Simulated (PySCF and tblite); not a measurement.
Values are calculated unless marked as measured or tabulated.
C₅H₈, numbered as in [CH:1]#[C:2][CH2:3][CH2:4][CH3:5].

Geometries PBE0-D3(BJ)/def2-SVP; weights from BP86-D3(BJ)/pcSseg-1 energies and GFN2-xTB thermal corrections, with symmetry numbers and mirror pairs. Conformers within 3 kcal/mol (GFN2-xTB free energy) were kept, 4 at most. Programs: PySCF with density fitting and tblite.

Torsions listed: C2–C3–C4–C5. Of a mirror pair one member is shown.

| conformer | shape | symmetry | dipole D |
| --- | --- | --- | --- |
| 1 | 180° | Cs | 0.89 |
| 2 | 63° | C1 (pair) | 0.79 |

Problem. Which of these conformers is the most populated at 298.15 K, and with what share?

Solution. Conformer 2, about 76 %.

Problem. Give the DFT energies and free energies relative to the lowest, and all weights.

Solution. 
| conformer | shape | E(DFT) kcal/mol | G(298.15 K) kcal/mol | weight % |
| --- | --- | --- | --- | --- |
| 1 | 180° | 0.30 | 0.68 | 24.2 |
| 2 | 63° | 0.00 | 0.00 | 75.8 |

Problem. How does its share change from 150 K to 400 K?

Solution. From 83 % to 74 %; the mixing entropy goes from 2.06 to 2.16 cal/(mol K).

Cost: the run behind this (13 atoms in its input) took 25 s of wall time on one thread of Arm Neoverse V1. The host was shared, so the time is rough.
